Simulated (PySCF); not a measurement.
PySCF input file for chloromethane (CH₃Cl), SMILES ClC, M06-2X/def2-TZVPD. Geometry: B3LYP-D3(BJ)/def2-TZVP.

```python
import numpy as np
from pyscf import gto, scf, dft, lo
from pyscf.data import radii
from pyscf.prop.polarizability import rks as pol

mol = gto.M(
    atom='''
    C    -0.00000000    0.00000000   -1.13382912
    Cl    0.00000000   -0.00000000    0.66057404
    H     0.89248923    0.51527890   -1.47559468
    H     0.00000000   -1.03055779   -1.47559468
    H    -0.89248923    0.51527889   -1.47559468
    ''',
    basis='def2-TZVPD',
    charge=0,
    spin=0,
    symmetry=True,
    max_memory=1600,
    verbose=4,
)
mf = dft.RKS(mol, xc='m06-2x').density_fit(auxbasis='def2-universal-jkfit')
mf.grids.level = 4
mf.conv_tol = 1e-10
mf.max_cycle = 100
mf.kernel()
mf.analyze()

# [left out here: the lines that compute and print the populations, bond orders and multipoles]
```

Program output:

```
[...]
HOMO (A") = -0.362432391562852  LUMO (A') = 0.0147112322076148  gap/eV = 10.26260
cycle= 7 E= -500.098912905785  delta_E= -5.57e-08  |g|= 0.000128  |ddm|= 0.000788
HOMO (A") = -0.36245659473164  LUMO (A') = 0.0147133951785527  gap/eV = 10.26332
cycle= 8 E= -500.098912910631  delta_E= -4.85e-09  |g|= 1.37e-05  |ddm|= 0.00019
HOMO (A") = -0.362456243078176  LUMO (A') = 0.0147145119972667  gap/eV = 10.26334
cycle= 9 E= -500.098912910731  delta_E= -9.94e-11  |g|= 1.29e-06  |ddm|= 4.23e-05
HOMO (A") = -0.362456435312371  LUMO (A') = 0.0147145552626855  gap/eV = 10.26335
Extra cycle  E= -500.098912910732  delta_E= -1.14e-12  |g|= 4.7e-07  |ddm|= 5.3e-06
converged SCF energy = -500.098912910732
**** SCF Summaries ****
Total Energy =                        -500.098912910731883
Nuclear Repulsion Energy =              51.121422168127431
One-electron Energy =                 -790.032603527322181
Two-electron Energy =                  238.812268448462845
Two-electron Coulomb Energy =          273.572871859942609
DFT Exchange-Correlation Energy =      -34.760603411479757
HOMO-LUMO gap [eV] =                    10.263345420083642
Wave-function symmetry = A'
occupancy for each irrep:     A'   A"
                              10    3
**** MO energy ****
MO #1 (A' #1), energy= -102.633193434611 occ= 2
MO #2 (A' #2), energy= -10.5947505539528 occ= 2
MO #3 (A' #3), energy= -9.7956003820067 occ= 2
MO #4 (A' #4), energy= -7.51770695997207 occ= 2
MO #5 (A" #1), energy= -7.51239657737411 occ= 2
MO #6 (A' #5), energy= -7.51239654819253 occ= 2
MO #7 (A' #6), energy= -0.948055841953181 occ= 2
MO #8 (A' #7), energy= -0.768755513227724 occ= 2
MO #9 (A' #8), energy= -0.521088109816716 occ= 2
MO #10 (A" #2), energy= -0.521087986984989 occ= 2
MO #11 (A' #9), energy= -0.471050184553089 occ= 2
MO #12 (A' #10), energy= -0.362456898786323 occ= 2
MO #13 (A" #3), energy= -0.362456435312371 occ= 2
MO #14 (A' #11), energy= 0.0147145552626855 occ= 0
MO #15 (A' #12), energy= 0.0306350146783022 occ= 0
MO #16 (A' #13), energy= 0.0480778461817324 occ= 0
MO #17 (A" #4), energy= 0.0480779958315409 occ= 0
MO #18 (A' #14), energy= 0.0804053138221619 occ= 0
MO #19 (A' #15), energy= 0.110332581264653 occ= 0
MO #20 (A" #5), energy= 0.11033272390082 occ= 0
MO #21 (A' #16), energy= 0.118457368053594 occ= 0
MO #22 (A" #6), energy= 0.141342880967237 occ= 0
MO #23 (A' #17), energy= 0.141343124766408 occ= 0
MO #24 (A' #18), energy= 0.199678465571465 occ= 0
MO #25 (A' #19), energy= 0.212348572441875 occ= 0
MO #26 (A" #7), energy= 0.212349095856897 occ= 0
MO #27 (A' #20), energy= 0.251007377153767 occ= 0
MO #28 (A" #8), energy= 0.251007675843132 occ= 0
MO #29 (A' #21), energy= 0.254207058571854 occ= 0
MO #30 (A' #22), energy= 0.265590019447359 occ= 0
MO #31 (A' #23), energy= 0.276104331194475 occ= 0
MO #32 (A" #9), energy= 0.276105519607691 occ= 0
MO #33 (A" #10), energy= 0.299199588185138 occ= 0
MO #34 (A' #24), energy= 0.325610486551295 occ= 0
MO #35 (A' #25), energy= 0.333971503334087 occ= 0
MO #36 (A" #11), energy= 0.333971835124958 occ= 0
MO #37 (A' #26), energy= 0.360130328298957 occ= 0
MO #38 (A' #27), energy= 0.372070983531725 occ= 0
MO #39 (A" #12), energy= 0.372071129227402 occ= 0
MO #40 (A' #28), energy= 0.409210068739572 occ= 0
MO #41 (A" #13), energy= 0.409210672923127 occ= 0
MO #42 (A' #29), energy= 0.447825535498719 occ= 0
MO #43 (A' #30), energy= 0.489396225150195 occ= 0
MO #44 (A" #14), energy= 0.489396465309344 occ= 0
MO #45 (A' #31), energy= 0.563273479985394 occ= 0
MO #46 (A" #15), energy= 0.6312180003191 occ= 0
MO #47 (A' #32), energy= 0.631221532770788 occ= 0
MO #48 (A' #33), energy= 0.668576567496456 occ= 0
MO #49 (A" #16), energy= 0.668577336156087 occ= 0
MO #50 (A' #34), energy= 0.690358773770931 occ= 0
MO #51 (A' #35), energy= 0.725152244871043 occ= 0
MO #52 (A' #36), energy= 0.727458028193653 occ= 0
MO #53 (A" #17), energy= 0.727459330136215 occ= 0
MO #54 (A" #18), energy= 0.799938409546471 occ= 0
MO #55 (A' #37), energy= 0.799943740438816 occ= 0
MO #56 (A' #38), energy= 0.824428297406989 occ= 0
MO #57 (A' #39), energy= 0.947815763445323 occ= 0
MO #58 (A" #19), energy= 0.947817866854349 occ= 0
MO #59 (A" #20), energy= 1.07943442074892 occ= 0
MO #60 (A' #40), energy= 1.07943636836013 occ= 0
MO #61 (A' #41), energy= 1.13233854475303 occ= 0
MO #62 (A' #42), energy= 1.34789232134723 occ= 0
MO #63 (A" #21), energy= 1.62847129893394 occ= 0
MO #64 (A' #43), energy= 1.71945163734819 occ= 0
MO #65 (A" #22), energy= 1.71946117835226 occ= 0
MO #66 (A' #44), energy= 1.7289631911399 occ= 0
MO #67 (A' #45), energy= 1.81842340283322 occ= 0
MO #68 (A" #23), energy= 1.82457441510321 occ= 0
MO #69 (A' #46), energy= 1.82457497608385 occ= 0
MO #70 (A' #47), energy= 1.95490647287402 occ= 0
MO #71 (A' #48), energy= 1.99319811542384 occ= 0
MO #72 (A" #24), energy= 1.99321061109051 occ= 0
MO #73 (A' #49), energy= 2.03004971543761 occ= 0
MO #74 (A" #25), energy= 2.03005400202852 occ= 0
MO #75 (A' #50), energy= 2.0882130739952 occ= 0
MO #76 (A" #26), energy= 2.08821808978207 occ= 0
MO #77 (A' #51), energy= 2.09720090311385 occ= 0
MO #78 (A" #27), energy= 2.13830772133242 occ= 0
MO #79 (A' #52), energy= 2.15252054207937 occ= 0
MO #80 (A" #28), energy= 2.31791513954809 occ= 0
MO #81 (A' #53), energy= 2.31791519453355 occ= 0
MO #82 (A' #54), energy= 2.3238067908609 occ= 0
MO #83 (A' #55), energy= 2.4257029428557 occ= 0
MO #84 (A" #29), energy= 2.4257043857005 occ= 0
MO #85 (A' #56), energy= 2.42613165244084 occ= 0
MO #86 (A' #57), energy= 2.44986041651847 occ= 0
MO #87 (A" #30), energy= 2.44986185578484 occ= 0
MO #88 (A' #58), energy= 2.64936331184884 occ= 0
MO #89 (A" #31), energy= 2.64938424168898 occ= 0
MO #90 (A" #32), energy= 2.79390189966361 occ= 0
MO #91 (A' #59), energy= 2.79390987923793 occ= 0
MO #92 (A' #60), energy= 2.79743141348437 occ= 0
MO #93 (A' #61), energy= 3.11166843785071 occ= 0
MO #94 (A" #33), energy= 3.12916865157811 occ= 0
MO #95 (A' #62), energy= 3.12917288909244 occ= 0
MO #96 (A" #34), energy= 3.37090903663135 occ= 0
MO #97 (A" #35), energy= 3.40456465730325 occ= 0
MO #98 (A' #63), energy= 3.40457366851487 occ= 0
MO #99 (A' #64), energy= 3.57187603676941 occ= 0
MO #100 (A' #65), energy= 3.64112162526465 occ= 0
MO #101 (A" #36), energy= 3.64112773616605 occ= 0
MO #102 (A' #66), energy= 4.11060499475959 occ= 0
MO #103 (A' #67), energy= 4.27846345576078 occ= 0
MO #104 (A" #37), energy= 4.27852595410049 occ= 0
MO #105 (A' #68), energy= 4.5326003946074 occ= 0
MO #106 (A' #69), energy= 10.9924268296994 occ= 0
MO #107 (A" #38), energy= 10.9924289829081 occ= 0
MO #108 (A' #70), energy= 11.3515116285164 occ= 0
MO #109 (A' #71), energy= 22.2872071092415 occ= 0
MO #110 (A' #72), energy= 25.8469427578771 occ= 0
 ** Mulliken pop on meta-lowdin orthogonal AOs  **
 ** Mulliken pop  **
pop of  0 C 1s            1.99995
pop of  0 C 2s            1.06705
pop of  0 C 3s            0.00295
pop of  0 C 4s            0.00182
pop of  0 C 5s            0.00002
pop of  0 C 6s            0.00012
pop of  0 C 2px           1.16855
pop of  0 C 2py           1.16855
pop of  0 C 2pz           0.85950
pop of  0 C 3px           0.00195
pop of  0 C 3py           0.00195
pop of  0 C 3pz           0.00179
pop of  0 C 4px           0.00034
pop of  0 C 4py           0.00034
pop of  0 C 4pz           0.00044
pop of  0 C 3dxy          0.00128
pop of  0 C 3dyz          0.00191
pop of  0 C 3dz^2         0.00265
pop of  0 C 3dxz          0.00191
pop of  0 C 3dx2-y2       0.00128
pop of  0 C 4dxy          0.00022
pop of  0 C 4dyz          0.00009
pop of  0 C 4dz^2         0.00010
pop of  0 C 4dxz          0.00009
pop of  0 C 4dx2-y2       0.00022
pop of  0 C 5dxy          0.00010
pop of  0 C 5dyz          0.00006
pop of  0 C 5dz^2         0.00020
pop of  0 C 5dxz          0.00006
pop of  0 C 5dx2-y2       0.00010
pop of  0 C 4f-3          0.00109
pop of  0 C 4f-2          0.00005
pop of  0 C 4f-1          0.00004
pop of  0 C 4f+0          0.00119
pop of  0 C 4f+1          0.00004
pop of  0 C 4f+2          0.00005
pop of  0 C 4f+3          0.00000
pop of  1 Cl 1s           1.99999
pop of  1 Cl 2s           1.99975
pop of  1 Cl 3s           1.87626
pop of  1 Cl 4s           0.00226
pop of  1 Cl 5s           0.00028
pop of  1 Cl 6s           0.00016
pop of  1 Cl 2px          1.99998
pop of  1 Cl 2py          1.99998
pop of  1 Cl 2pz          1.99996
pop of  1 Cl 3px          1.98207
pop of  1 Cl 3py          1.98206
pop of  1 Cl 3pz          1.25723
pop of  1 Cl 4px          0.00242
pop of  1 Cl 4py          0.00242
pop of  1 Cl 4pz          0.00331
pop of  1 Cl 5px          0.00007
pop of  1 Cl 5py          0.00007
pop of  1 Cl 5pz          0.00019
pop of  1 Cl 6px          0.00019
pop of  1 Cl 6py          0.00019
pop of  1 Cl 6pz          0.00019
pop of  1 Cl 7px          0.00005
pop of  1 Cl 7py          0.00005
pop of  1 Cl 7pz          0.00012
pop of  1 Cl 3dxy         0.00003
pop of  1 Cl 3dyz         0.00183
pop of  1 Cl 3dz^2        0.00937
pop of  1 Cl 3dxz         0.00183
pop of  1 Cl 3dx2-y2      0.00003
pop of  1 Cl 4dxy         0.00000
pop of  1 Cl 4dyz         0.00031
pop of  1 Cl 4dz^2        0.00004
pop of  1 Cl 4dxz         0.00031
pop of  1 Cl 4dx2-y2      0.00000
pop of  1 Cl 5dxy         0.00000
pop of  1 Cl 5dyz         0.00011
pop of  1 Cl 5dz^2        0.00030
pop of  1 Cl 5dxz         0.00011
pop of  1 Cl 5dx2-y2      0.00000
pop of  1 Cl 4f-3         0.00000
pop of  1 Cl 4f-2         0.00000
pop of  1 Cl 4f-1         0.00022
pop of  1 Cl 4f+0         0.00048
pop of  1 Cl 4f+1         0.00022
pop of  1 Cl 4f+2         0.00000
pop of  1 Cl 4f+3         0.00000
pop of  2 H 1s            0.85200
pop of  2 H 2s            0.00447
pop of  2 H 3s            0.00285
pop of  2 H 2px           0.00086
pop of  2 H 2py           0.00045
pop of  2 H 2pz           0.00044
pop of  2 H 3px           0.00035
pop of  2 H 3py           0.00055
pop of  2 H 3pz           0.00054
pop of  3 H 1s            0.85200
pop of  3 H 2s            0.00447
pop of  3 H 3s            0.00285
pop of  3 H 2px           0.00024
pop of  3 H 2py           0.00107
pop of  3 H 2pz           0.00044
pop of  3 H 3px           0.00064
pop of  3 H 3py           0.00025
pop of  3 H 3pz           0.00054
pop of  4 H 1s            0.85200
pop of  4 H 2s            0.00447
pop of  4 H 3s            0.00285
pop of  4 H 2px           0.00086
pop of  4 H 2py           0.00045
pop of  4 H 2pz           0.00044
pop of  4 H 3px           0.00035
pop of  4 H 3py           0.00055
pop of  4 H 3pz           0.00054
 [note: PySCF takes these on meta-Lowdin orbitals]
 ** Mulliken atomic charges  **
charge of    0C =     -0.28806
charge of    1Cl =     -0.12444
charge of    2H =      0.13750
charge of    3H =      0.13750
charge of    4H =      0.13750
Dipole moment(X, Y, Z, Debye):  0.00000, -0.00001, -1.97946
Mulliken charges [-0.4494 -0.2263  0.2252  0.2252  0.2252] spin [0. 0. 0. 0. 0.]
lowdin charges [-0.5051  0.4266  0.0262  0.0262  0.0262] spin [0. 0. 0. 0. 0.]
meta_lowdin charges [-0.2881 -0.1244  0.1375  0.1375  0.1375] spin [0. 0. 0. 0. 0.]
IAO charges [-0.3967 -0.1127  0.1698  0.1698  0.1698] spin [0. 0. 0. 0. 0.]
bond order C1-Cl2: Mayer 0.823, Wiberg (Lowdin) 2.153
bond order C1-H3: Mayer 0.954, Wiberg (Lowdin) 0.954
bond order Cl2-H3: Mayer 0.034, Wiberg (Lowdin) 0.183
bond order C1-H4: Mayer 0.954, Wiberg (Lowdin) 0.954
bond order Cl2-H4: Mayer 0.034, Wiberg (Lowdin) 0.183
bond order H3-H4: Mayer 0.004, Wiberg (Lowdin) 0.120
bond order C1-H5: Mayer 0.954, Wiberg (Lowdin) 0.954
bond order Cl2-H5: Mayer 0.034, Wiberg (Lowdin) 0.183
bond order H3-H5: Mayer 0.004, Wiberg (Lowdin) 0.120
bond order H4-H5: Mayer 0.004, Wiberg (Lowdin) 0.120
dipole / D [ 0.     -0.     -1.9795] traceless quadrupole (Buckingham) / D A [[-0.9129  0.     -0.    ]
 [ 0.     -0.9129 -0.    ]
 [-0.     -0.      1.8258]]
ESP charges [-0.4763 -0.1249  0.2005  0.2002  0.2005]
Isotropic polarizability 29.482750891
Polarizability anisotropy 10.0801547366
```

The calculation finished and met its thresholds. The plain Löwdin charges and the Wiberg (Lowdin) indices come from orthogonalising the raw basis functions and are distorted by this large, diffuse basis: the positive charge on Cl (+0.43, negative in every other scheme) and the index of 2.15 for the C–Cl single bond (Mayer: 0.82) have no chemical meaning.

Cost: roughly 29 core-seconds.
